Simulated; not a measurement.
Molecule: fluorosilane, sum formula SiH3F (charge 0, singlet). 
Geometry from a B3LYP-D3(BJ)/def2-TZVP optimisation:
SMILES: F[SiH3]
```xyz
5

Si    -0.4984     0.0049     0.0640
F      1.0946    -0.0107    -0.1405
H     -0.9841     1.3772    -0.1865
H     -1.0980    -0.9433    -0.8970
H     -0.7911    -0.4059     1.4523
```
Charge 0, spin multiplicity 1.

Property: atomisation energy (electronic, to ground-state atoms); the coupled-cluster value holds the core correlation from cc-pwCVTZ, in kcal/mol. Valence correlation only, unless marked. Open shells are spin-unrestricted. No spin-orbit coupling. No relativistic terms. CBS(X,Y): correlation extrapolated as X^-3; Hartree-Fock from the larger set (for Q and 5 zeta extrapolated as (X+1)exp(-9√X)).

Level to compare with: CCSD(T)/CBS(cc-pV(Q+d)Z,cc-pV(5+d)Z) plus the core term, 382.9 kcal/mol. It is a level with limits of its own, and the differences hold the functionals' basis error too.

Problem. Rank these functionals by how close they come to CCSD(T)/CBS(cc-pV(Q+d)Z,cc-pV(5+d)Z), closest first: B97M-V/def2-TZVPD; BHLYP/def2-TZVPD; PBE/def2-TZVPD.

Solution. B97M-V/def2-TZVPD (meta-GGA with VV10, 379.5 kcal/mol, difference -3.4), PBE/def2-TZVPD (GGA, 372.9 kcal/mol, difference -10.0), BHLYP/def2-TZVPD (global hybrid, 371.6 kcal/mol, difference -11.3)
